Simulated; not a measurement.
Antifluorite Na2Se was calculated with revPBE (plane waves, PAW).

Run with plane-wave cutoff 520 eV, 8×8×8 k mesh, Fermi–Dirac smearing 0.01 eV, scalar-relativistic PAW data made under PBE.

A third-order Birch–Murnaghan fit to the energies gives V0 = 27.996 Å³/atom, B0 = 21.5 GPa, B′ = 4.2.

| V (Å³/atom) | P (GPa) |
|---|---|
| 26.321 | 1.510 |
| 26.881 | (withheld) |
| 27.441 | 0.449 |
| 28.001 | -0.004 |
| 28.561 | -0.412 |
| 29.121 | -0.780 |
| 29.681 | (withheld) |

### Question
Estimate the withheld pressures from this fit; the answers are the runs' own values.

### Answer

- 26.881, P (GPa): 0.951
- 29.681, P (GPa): -1.111

The formula P = (3/2) B0 (x^(7/3) − x^(5/3)) [1 + (3/4)(B′ − 4)(x^(2/3) − 1)] with x = V0/V meets the computed pressures within 0.01 GPa when these rounded values are put in.

Note: the volume lies 6 % above that of the published cell.

Computed values are for the static lattice.

The result took very roughly 28 core-seconds.
